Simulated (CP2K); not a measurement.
**revPBE-D3(BJ)/TZV2P-MOLOPT-PBE-GTH (core potential) run of SiH4O2 (SMILES O[SiH2]O)**

Aim: the vertical ionisation energy of SiH4O2 at revPBE-D3(BJ)/TZV2P-MOLOPT-PBE-GTH (core potential), from 2 runs. 

Program for the calculation: CP2K 2026.2.

1 further run of the same task is left out (set aside as unsound or not needed).

### Step 1. The structure to begin with

The species is SiH4O2 (7 atoms), meant as a singlet with charge 0. SMILES: `O[SiH2]O`. The shape is that of a PBE0-D4/def2-TZVP optimisation. This is one conformer, not always the lowest.

Bond lengths: O1–Si2 1.642 Å, Si2–O3 1.642 Å, O1–H4 0.958 Å, Si2–H5 1.481 Å, Si2–H6 1.481 Å, O3–H7 0.958 Å. Angles: O1–Si2–O3 113.5°, O1–Si2–H5 111.5°, O1–Si2–H6 103.9°, O3–Si2–H5 103.9°, O3–Si2–H6 111.5°, Si2–O1–H4 117.7°, Si2–O3–H7 117.7°, H5–Si2–H6 112.9°.

### Step 2. The energy at revPBE-D3(BJ)/TZV2P-MOLOPT-PBE-GTH (core potential)

File job.inp:

```
&GLOBAL
  PROJECT_NAME job
  RUN_TYPE ENERGY
  PRINT_LEVEL MEDIUM
&END GLOBAL

&FORCE_EVAL
  METHOD Quickstep
  &DFT
    BASIS_SET_FILE_NAME BASIS_MOLOPT_UZH
    POTENTIAL_FILE_NAME POTENTIAL_UZH
    ! Quickstep
    &QS
      METHOD GPW
      EPS_DEFAULT 1.0E-10
    &END QS
    ! real-space grids
    &MGRID
      CUTOFF 400
      REL_CUTOFF 50
      NGRIDS 4
    &END MGRID
    ! no periodic images
    &POISSON
      PERIODIC NONE
      POISSON_SOLVER MULTIPOLE
    &END POISSON
    ! self-consistent field
    &SCF
      SCF_GUESS ATOMIC
      EPS_SCF 1.0E-06
      MAX_SCF 80
      ADDED_MOS 10
      &DIAGONALIZATION
        ALGORITHM STANDARD
      &END DIAGONALIZATION
      &MIXING
        METHOD BROYDEN_MIXING
        ALPHA 0.3
        NBUFFER 8
      &END MIXING
    &END SCF
    ! exchange and correlation
    &XC
      &XC_FUNCTIONAL
        &PBE
          PARAMETRIZATION REVPBE
        &END PBE
      &END XC_FUNCTIONAL
      &VDW_POTENTIAL
        POTENTIAL_TYPE PAIR_POTENTIAL
        &PAIR_POTENTIAL
          TYPE DFTD3(BJ)
          PARAMETER_FILE_NAME dftd3.dat
          REFERENCE_FUNCTIONAL revPBE
          R_CUTOFF 15
        &END PAIR_POTENTIAL
      &END VDW_POTENTIAL
    &END XC
    ! extra output
    &PRINT
      &MOMENTS
        PERIODIC F
        REFERENCE COM
        MAX_MOMENT 1
      &END MOMENTS
      &MO ON
        ENERGIES T
        OCCUPATION_NUMBERS T
        NDIGITS 6
        &EACH
          QS_SCF 0
        &END EACH
        ADD_LAST NUMERIC
      &END MO
      &HIRSHFELD OFF
      &END HIRSHFELD
    &END PRINT
  &END DFT
  &SUBSYS
    ! vacuum box
    &CELL
      ABC 9.7 9.7 9.6
      PERIODIC NONE
    &END CELL
    &COORD
      UNIT bohr
      O     -2.6175541    -0.4608286    -0.6696811
      Si     0.0971508     0.7978613     0.1497419
      O      2.4075678    -1.2634142     0.3461222
      H     -2.7526885    -1.1632776    -2.3334149
      H      0.9952621     2.6324641    -1.7637948
      H     -0.4333142     1.9820581     2.6297051
      H      2.3035950    -2.5248442     1.6413405
    &END COORD
    &TOPOLOGY
      &CENTER_COORDINATES
      &END CENTER_COORDINATES
    &END TOPOLOGY
    &KIND O
      BASIS_SET TZV2P-MOLOPT-PBE-GTH-q6
      POTENTIAL GTH-PBE-q6
    &END KIND
    &KIND Si
      BASIS_SET TZV2P-MOLOPT-PBE-GTH-q4
      POTENTIAL GTH-PBE-q4
    &END KIND
    &KIND H
      BASIS_SET TZV2P-MOLOPT-PBE-GTH-q1
      POTENTIAL GTH-PBE-q1
    &END KIND
  &END SUBSYS
&END FORCE_EVAL
```

Run with:

```
$ OMP_NUM_THREADS=1 cp2k.psmp -i job.inp > job.out 2>&1
```

Standard output:

```text
CP2K| version string:                                       CP2K version 2026.2
[...]
 GLOBAL| Method name                                                        CP2K
[...]
 GLOBAL| Run type                                                         ENERGY
[...]
 DFT| Spin restricted Kohn-Sham (RKS) calculation                            RKS
 DFT| Multiplicity                                                             1
[...]
 DFT| Charge                                                                   0
[...]
 FUNCTIONAL| PBE:
[...]
 QS| Method:                                                                 GPW
[...]
 QS| Density cutoff [a.u.]:                                                200.0
[...]
 QS| Relative density cutoff [a.u.]:                                        25.0
[...]
                             - Atoms:                                          7
[...]
                             - Spherical basis functions:                    143
[...]
 Number of electrons:                                                         20
[...]
     1 NoMix/Diag. 0.30E+00    1.1     0.75673729       -38.1414048411 -3.81E+01
[...]
    20 Broy./Diag. 0.30E+00    1.3     0.00000068       -38.4933163306 -4.86E-07
  *** SCF run converged in    20 steps ***
[...]
  Overlap energy of the core charge distribution:               0.00000009911508
  Self energy of the core charge distribution:                -98.96694486318611
  Core Hamiltonian energy:                                     28.21839558847789
  Hartree energy:                                              42.06720887907647
  Exchange-correlation energy:                                 -9.80283512261039
  Dispersion energy:                                           -0.00914091144269
  Total energy:                                               -38.49331633056975
[...]
                     Mulliken Population Analysis
 #  Atom  Element  Kind  Atomic population                           Net charge
       1     O        1          6.363091                             -0.363091
       2     Si       2          3.329695                              0.670305
       3     O        1          6.363260                             -0.363260
       4     H        3          0.877921                              0.122079
       5     H        3          1.094086                             -0.094086
       6     H        3          1.094068                             -0.094068
       7     H        3          0.877879                              0.122121
 # Total charge                             20.000000                 -0.000000
[...]
  Dipole moment [Debye]
    X= -0.1172564E+00 Y= -0.9616080E+00 Z= -0.1790670E+00  Total=      0.9851416
 ENERGY| Total FORCE_EVAL ( QS ) energy [hartree]            -38.493316330569748
[...]
```

Run time: 27 s. Hardware: 1 thread of Arm Neoverse V1, shared host; peak memory 1.3 GiB.

### Step 3. The doublet cation, same level

File molecule.xyz:

```xyz
7

O     -1.385150    -0.243860    -0.354380
Si     0.051410     0.422210     0.079240
O      1.274030    -0.668570     0.183160
H     -1.456660    -0.615580    -1.234790
H      0.526670     1.393040    -0.933360
H     -0.229300     1.048860     1.391580
H      1.219010    -1.336090     0.868560
```

File run.inp:

```
&GLOBAL
 PROJECT run
 RUN_TYPE ENERGY
 PRINT_LEVEL MEDIUM
&END GLOBAL

&FORCE_EVAL
 METHOD QUICKSTEP
 &DFT
  BASIS_SET_FILE_NAME BASIS_MOLOPT_UZH
  POTENTIAL_FILE_NAME POTENTIAL_UZH
  CHARGE 1
  MULTIPLICITY 2
  LSD T
  &QS
   METHOD GPW
   EPS_DEFAULT 1.0E-10
  &END QS
  &MGRID
   CUTOFF 400
   REL_CUTOFF 50
   NGRIDS 4
  &END MGRID
  &POISSON
   PERIODIC NONE
   POISSON_SOLVER MULTIPOLE
  &END POISSON
  &SCF
   SCF_GUESS ATOMIC
   EPS_SCF 1.0E-05
   MAX_SCF 40
   &OT
    MINIMIZER DIIS
    PRECONDITIONER FULL_ALL
   &END OT
   &OUTER_SCF
    EPS_SCF 1.0E-05
    MAX_SCF 2
   &END OUTER_SCF
  &END SCF
  &XC
   &XC_FUNCTIONAL
    &PBE
     PARAMETRIZATION REVPBE
    &END PBE
   &END XC_FUNCTIONAL
   &VDW_POTENTIAL
    POTENTIAL_TYPE PAIR_POTENTIAL
    &PAIR_POTENTIAL
     TYPE DFTD3(BJ)
     PARAMETER_FILE_NAME dftd3.dat
     REFERENCE_FUNCTIONAL revPBE
     R_CUTOFF 15
    &END PAIR_POTENTIAL
   &END VDW_POTENTIAL
  &END XC
  &PRINT
   &MOMENTS
    PERIODIC F
    REFERENCE COM
    MAX_MOMENT 1
   &END MOMENTS
   &MO_CUBES
    NLUMO 2
    NHOMO -1
    WRITE_CUBE F
   &END MO_CUBES
   &HIRSHFELD OFF
   &END HIRSHFELD
  &END PRINT
 &END DFT
 &SUBSYS
  &CELL
   ABC 9.7 9.7 9.6
   PERIODIC NONE
  &END CELL
  &TOPOLOGY
   COORD_FILE_NAME molecule.xyz
   COORD_FILE_FORMAT XYZ
   &CENTER_COORDINATES
   &END CENTER_COORDINATES
  &END TOPOLOGY
  &KIND O
   BASIS_SET TZV2P-MOLOPT-PBE-GTH-q6
   POTENTIAL GTH-PBE-q6
  &END KIND
  &KIND Si
   BASIS_SET TZV2P-MOLOPT-PBE-GTH-q4
   POTENTIAL GTH-PBE-q4
  &END KIND
  &KIND H
   BASIS_SET TZV2P-MOLOPT-PBE-GTH-q1
   POTENTIAL GTH-PBE-q1
  &END KIND
 &END SUBSYS
&END FORCE_EVAL
```

Run with:

```
$ OMP_NUM_THREADS=1 cp2k.psmp run.inp > run.out
```

Standard output, cut to the lines that bear on the results:

```text
CP2K| version string:                                       CP2K version 2026.2
[...]
 GLOBAL| Method name                                                        CP2K
[...]
 GLOBAL| Run type                                                         ENERGY
[...]
 DFT| Spin unrestricted (spin-polarized) Kohn-Sham calculation               UKS
 DFT| Multiplicity                                                             2
[...]
 DFT| Charge                                                                   1
[...]
 FUNCTIONAL| PBE:
[...]
 QS| Method:                                                                 GPW
[...]
 QS| Density cutoff [a.u.]:                                                200.0
[...]
 QS| Relative density cutoff [a.u.]:                                        25.0
[...]
                             - Atoms:                                          7
[...]
                             - Spherical basis functions:                    143
[...]
 Number of electrons:                                                         10
[...]
     1 OT DIIS     0.15E+00    1.8     0.08293848       -35.7980812966 -3.58E+01
[...]
    22 OT DIIS     0.15E+00    1.9     0.00000594       -38.0972007991 -1.41E-07
  *** SCF run converged in    22 steps ***
[...]
  Overlap energy of the core charge distribution:               0.00000009911511
  Self energy of the core charge distribution:                -98.96694486318611
  Core Hamiltonian energy:                                     27.87808458351866
  Hartree energy:                                              42.45610946874663
  Exchange-correlation energy:                                 -9.45530917588975
  Dispersion energy:                                           -0.00914091140832
  Total energy:                                               -38.09720079910377
[...]
                     Mulliken Population Analysis
 #  Atom  Element  Kind  Atomic population (alpha,beta) Net charge  Spin moment
       1     O        1         3.216463     2.935182    -0.151645     0.281281
       2     Si       2         1.625348     1.532422     0.842230     0.092926
       3     O        1         3.216479     2.935358    -0.151837     0.281122
[...]
  Dipole moment [Debye]
    X=  0.1429536E-01 Y=  0.1126178E+00 Z=  0.2205516E-01  Total=      0.1156441
[...]
 HOMO - LUMO gap [eV] :    0.423414
 ENERGY| Total FORCE_EVAL ( QS ) energy [hartree]            -38.097200799103767
[...]
```

Wall time 2.1 min (1 thread of Arm Neoverse V1, shared host); peak memory 0.93 GiB.

### Step 4. Summary of results

At revPBE-D3(BJ)/TZV2P-MOLOPT-PBE-GTH (core potential):

| quantity | value |
| --- | --- |
| singlet SiH4O2: total energy | -38.49332 Eh |
| singlet SiH4O2: dipole moment | 0.99 D |
| singlet SiH4O2: HOMO energy | -7.39 eV |
| singlet SiH4O2: LUMO energy | -0.48 eV |
| singlet SiH4O2: HOMO–LUMO gap | 6.90 eV |
| singlet SiH4O2: dispersion energy | -24.00 kJ/mol |
| doublet cation: total energy | -38.09720 Eh |
| doublet cation: HOMO energy (highest over α and β) | -14.63 eV |
| doublet cation: LUMO energy (lowest over α and β) | -14.20 eV |
| doublet cation: dispersion energy | -24.00 kJ/mol |
| doublet cation: ⟨S²⟩ | 0.754 |
| vertical ionisation energy (to the doublet cation) | 10.779 eV |

In words: The vertical ionisation energy comes to 10.78 eV (1040 kJ/mol). The negative HOMO energy of the first species, 7.39 eV, lies 3.39 eV below that difference.
